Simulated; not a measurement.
1T (CdI2-type) VSe2 (undistorted form, which takes a superstructure on cooling)

Computed with rVV10 (plane waves, PAW).

Run with plane-wave cutoff 500 eV, scalar-relativistic PAW data made under PBE.

Cell: relaxed at this level.

```json
{
 "equilibrium_volume_per_atom": "20.57 Å³/atom",
 "lattice_constant_a": "3.383 Å",
 "lattice_parameter_c": "6.229 Å"
}
```

The computed numbers hold no vibrational or temperature effects.

The program is a first-principles code.
